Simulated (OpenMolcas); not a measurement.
**ROHF/3-21G run of PH2 (SMILES [PH2])**

Aim: a single-point energy of PH2. 

The calculation is run with OpenMolcas 26.06.

### Step 1. The system as given

PH2 has 3 atoms, charge 0, and is taken as a doublet. SMILES: `[PH2]`. The P1–H3 distance was set to 2.784 Å, away from the relaxed value. At this shape the atoms don't form one bonded unit as the SMILES string has it.

Bond lengths: P1–H2 1.392 Å.

### Step 2. A single-point energy at ROHF/3-21G

Contents of step1.input:

```
* H2P Hartree-Fock

&GATEWAY
  BASLIB
  $CurrDir
  COORD
  3
  angstrom
  P        1.654894       0.119110       0.930445
  H        1.251934       1.449220       0.850185
  H       -0.625980      -0.724620      -0.425100
  BASIS
  3-21G
  GROUP
  NoSym

&SEWARD

&SCF
  UHF
  SPIN
  2
  PRORBITALS
  1 1

&RASSCF
  FILEORB
  $Project.UnaOrb
  SPIN
  2
  NACTEL
  1 0 0
  INACTIVE
  8
  RAS2
  1
  OUTORBITALS
  Canonical
  ORBLISTING
  Nothing
```

The basis set 3-21G is read from a file made from the Basis Set Exchange's data (not shown).

On the command line:

```sh
$ export MOLCAS_MEM=1860
$ pymolcas step1.input > step1.log
```

Log:

```text
--- Start Module: gateway ---
[...]
--- Stop Module: gateway /rc=_RC_ALL_IS_WELL_ ---
[...]
      Basis functions           17
[...]
--- Start Module: scf ---
[...]
       Convergence after  16 Iterations
[...]
::    Total SCF energy                               -340.0512932652
[...]
      Total spin, S                                     0.8905796937
[...]
--- Stop Module: scf /rc=_RC_ALL_IS_WELL_ ---
--- Start Module: rasscf ---
[...]
      Number of active orbitals                  1
[...]
      Spin quantum number                      0.5
[...]
      Active orbitals                            1
[...]
      Number of CSFs                             1
[...]
      Number of root(s) required                 1
[...]
      Convergence after 13 iterations
[...]
      printout of CI-coefficients larger than  0.05 for root  1
      energy=    -339.963235
      conf/sym  1     Coeff  Weight
             1  u   1.00000 1.00000
      Natural orbitals and occupation numbers for root  1
      sym 1:   1.000000
      ************************************************************************************************************************
      *                                                    Final results                                                     *
[...]
::    RASSCF root number  1 Total energy:   -339.96323534
[...]
      Total electronic charge=   17.000000
      Total            charge=   -0.000000
[...]
      Dipole Moment (debye):
      Origin of the operator (angstrom)=    1.5729    0.1340    0.8866
                   X=  5.9900E-01               Y=  1.2295E+00               Z=  4.6449E-01           Total=  1.4444E+00
      Quadrupole Moment (debye*angstrom):
[...]
--- Stop Module: rasscf /rc=_RC_ALL_IS_WELL_ ---
[...]
```

Run time: 2.1 s. Hardware: 1 thread of Arm Neoverse V2, shared host; peak memory 0.37 GiB.

### Step 3. Summary of results

Level: ROHF/3-21G.

| quantity | value |
| --- | --- |
| total energy | -339.96324 Eh |
| dipole moment | 1.44 D |

In words: The run may have ended on a state above the lowest. Mulliken charges run from -0.09 on H2 to +0.16 on P1.
